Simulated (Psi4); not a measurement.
**C4H6 (Bicyclo[1.1.0]butane) at B3LYP/aug-pcseg-1 (sweep point 2)**

Aim: the vertical electron affinity of C4H6 (Bicyclo[1.1.0]butane) at B3LYP/aug-pcseg-1 (sweep point 2), from 2 runs. 

The calculation is run with Psi4 1.11.

### Step 1. The molecule

C4H6 has 10 atoms, charge 0, and is taken as a singlet. As SMILES, `C1C2CC12`. Geometry: relaxed at PBE0-D4/def2-TZVP.

Bond lengths: C1–C2 1.489 Å, C2–C3 1.489 Å, C1–C4 1.489 Å, C2–C4 1.478 Å, C3–C4 1.489 Å, C1–H5 1.086 Å, C1–H6 1.091 Å, C2–H7 1.078 Å, C3–H8 1.091 Å, C3–H9 1.086 Å, C4–H10 1.078 Å. Some angles: C1–C2–C3 98.3°, C1–C2–C4 60.3°, C3–C2–C4 60.3°, C2–C1–C4 59.5°, C2–C3–C4 59.5°, C1–C4–C2 60.3°, C1–C4–C3 98.3°, C2–C4–C3 60.3°, C1–C2–H7 130.1°, C3–C2–H7 130.1°.

### Step 2. A single-point energy at B3LYP/aug-pcseg-1 (sweep point 2)

Input file c4h6.dat:

```
memory 1600 mb

molecule geom {
  0 1
  C     -0.94554336     1.75033993    -0.95669275
  C     -0.90721972    -1.04609569    -0.64211004
  C      0.44280063    -1.16091545     1.82460616
  C      1.44051933     0.42093649    -0.27845114
  H     -1.09819544     2.46921064    -2.87295063
  H     -1.88794978     2.90556730     0.46700802
  H     -1.32430117    -2.52338909    -1.98024401
  H     -0.39062529    -0.23417486     3.46660809
  H      1.45881188    -2.89273606     2.24962447
  H      3.21170293     0.31123789    -1.27739817
  units bohr
  symmetry c1
}

set basis aug-pcseg-1
set puream true
set scf_type pk
set dft_radial_points 99
set dft_spherical_points 590

result = energy('b3lyp')
print_variables()
```

The run is started by

```
$ psi4 -n 1 c4h6.dat c4h6.out
```

c4h6.out:

```text
[...]
  Running in c1 symmetry.
[...]
  Nuclear repulsion =  116.967317420389804
[...]
  Multiplicity = 1
[...]
  Nalpha       = 15
  Nbeta        = 15
[...]
    Number of basis functions: 146
[...]
   @RKS iter   1:  -155.37151029230378    3.23394e-01   6.83360e-03 ADIIS/DIIS
[...]
   @RKS iter   8:  -155.92607293669815   -7.15869e-09   1.51498e-07 DIIS
[...]
    Orbital Energies [Eh]
    ---------------------
    Doubly Occupied:
       1A    -10.188764     2A    -10.188285     3A    -10.188256
       4A    -10.188091     5A     -0.933566     6A     -0.691938
       7A     -0.579058     8A     -0.576990     9A     -0.522256
      10A     -0.437004    11A     -0.427858    12A     -0.371302
      13A     -0.329524    14A     -0.317866    15A     -0.251151
[...]
  @RKS Final Energy:  -155.92607293669815
   => Energetics <=
    Nuclear Repulsion Energy =            116.9673174203898043
    One-Electron Energy =                -439.4623599089971435
    Two-Electron Energy =                 185.9591514680963655
    DFT Exchange-Correlation Energy =     -19.3901819161871707
    Empirical Dispersion Energy =           0.0000000000000000
    VV10 Nonlocal Energy =                  0.0000000000000000
    Total Energy =                       -155.9260729366981479
[...]
 Multipole Moments:
 ------------------------------------------------------------------------------------
     Multipole            Electronic (a.u.)      Nuclear  (a.u.)        Total (a.u.)
 ------------------------------------------------------------------------------------
 L = 1.  Multiply by 2.5417464519 to convert [e a0] to [Debye]
 Dipole X            :          0.1525141           -0.0336571            0.1188570
 Dipole Y            :         -0.1787532            0.0393520           -0.1394012
 Dipole Z            :         -0.2632341            0.0579894           -0.2052448
 Magnitude           :                                                    0.2751092
[...]
```

Wall time 50 s (1 thread of Intel Xeon at 2.70GHz, shared host); peak memory 1.2 GiB.

### Step 3. The doublet anion

Input file input.inp:

```
memory 1600 MB

molecule {
  -1 2
  C     -0.94554336     1.75033993    -0.95669275
  C     -0.90721972    -1.04609569    -0.64211004
  C      0.44280063    -1.16091545     1.82460616
  C      1.44051933     0.42093649    -0.27845114
  H     -1.09819544     2.46921064    -2.87295063
  H     -1.88794978     2.90556730     0.46700802
  H     -1.32430117    -2.52338909    -1.98024401
  H     -0.39062529    -0.23417486     3.46660809
  H      1.45881188    -2.89273606     2.24962447
  H      3.21170293     0.31123789    -1.27739817
  units au
  symmetry c1
}

set reference uks
set puream true
set scf_type pk
set dft_radial_points 99
set dft_spherical_points 590
set maxiter 100

result, w = energy('b3lyp/aug-pcseg-1', return_wfn=True)
```

The run is started by

```
$ psi4 input.inp input.out -n 1
```

input.out:

```text
[...]
  Running in c1 symmetry.
[...]
  Nuclear repulsion =  116.967317420389804
[...]
  Multiplicity = 2
[...]
  Nalpha       = 16
  Nbeta        = 15
[...]
    Number of basis functions: 146
[...]
   @UKS iter   1:  -154.82067738780756    8.74226e-01   8.72808e-03 ADIIS/DIIS
[...]
   @UKS iter  12:  -155.90682723553255   -4.37600e-07   6.70964e-07 DIIS
[...]
   @S^2 Observed:                7.500186566E-01
[...]
    Orbital Energies [Eh]
    ---------------------
    Alpha Occupied:
       1A    -10.070995     2A    -10.070954     3A    -10.069572
       4A    -10.069298     5A     -0.815603     6A     -0.574674
       7A     -0.462425     8A     -0.457644     9A     -0.403439
      10A     -0.321535    11A     -0.310253    12A     -0.253899
      13A     -0.211225    14A     -0.200377    15A     -0.133957
      16A      0.050946
    Alpha Virtual:
      17A      0.074290    18A      0.077839    19A      0.081777
      20A      0.095567    21A      0.105367    22A      0.124024
      23A      0.137587    24A      0.139105    25A      0.153412
[...]
  @UKS Final Energy:  -155.90682723553255
   => Energetics <=
    Nuclear Repulsion Energy =            116.9673174203898043
    One-Electron Energy =                -442.9705250325292809
    Two-Electron Energy =                 189.5438448121193744
    DFT Exchange-Correlation Energy =     -19.4474644355124298
    Empirical Dispersion Energy =           0.0000000000000000
    VV10 Nonlocal Energy =                  0.0000000000000000
    Total Energy =                       -155.9068272355325462
[...]
 Multipole Moments:
 ------------------------------------------------------------------------------------
     Multipole            Electronic (a.u.)      Nuclear  (a.u.)        Total (a.u.)
 ------------------------------------------------------------------------------------
 L = 1.  Multiply by 2.5417464519 to convert [e a0] to [Debye]
 Dipole X            :         -1.0793098           -0.0336571           -1.1129669
 Dipole Y            :          1.2654906            0.0393520            1.3048426
 Dipole Z            :          1.8633742            0.0579894            1.9213636
 Magnitude           :                                                    2.5754509
[...]
```

It took 1.9 min on 1 thread of Intel Xeon at 2.70GHz, shared host; peak memory 1.2 GiB.

### Step 4. Outcome

Level: B3LYP/aug-pcseg-1 (sweep point 2).

```
                                         quantity          value
                       singlet C4H6: total energy  -155.92607 Eh
                      singlet C4H6: dipole moment         0.70 D
                        singlet C4H6: HOMO energy       -6.83 eV
                        singlet C4H6: LUMO energy       -0.15 eV
                      singlet C4H6: HOMO–LUMO gap        6.69 eV
                      doublet anion: total energy  -155.90683 Eh
doublet anion: HOMO energy (highest over α and β)        1.39 eV
 doublet anion: LUMO energy (lowest over α and β)        2.02 eV
                              doublet anion: ⟨S²⟩          0.750
vertical electron affinity (to the doublet anion)      -0.524 eV
```

What this shows: The anion lies 0.52 eV (12.1 kcal/mol) above the neutral: the electron isn't bound at this level, and such a value depends on the basis. The HOMO (doublet anion) lies at positive energy, 1.39 eV; only total energies tell whether the electron is bound.
